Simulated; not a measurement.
For Ga (model structure, started from the lonsdaleite type but relaxed to flat honeycomb layers stacked atom on atom, P6/mmm, No. 191, 2 atoms in the primitive cell, which a and c describe), PBE (PAW) gives:

```
Item                  Result
-------------------  -------
lattice parameter a  4.447 Å
c axis length        2.769 Å
```

What does PBE-D3(BJ) (plane waves, PAW) give for the same quantities?


- lattice constant a: 4.381 Å (shrinks by 1.5 %)
- lattice parameter c: 2.732 Å (falls by 1.3 %)

Changes are worked out from the printed values.

Unless a cell is named, each level is at its own relaxed cell (PBE 23.71, PBE-D3(BJ) 22.70 Å³/atom).

The program's density-functional and Hartree–Fock values are scalar-relativistic unless marked +SOC, with PAW data made under PBE.

A model structure was made by putting elements into a prototype or built by hand; it is no filed structure, need not be a known phase, and can be a saddle point held by its symmetry.
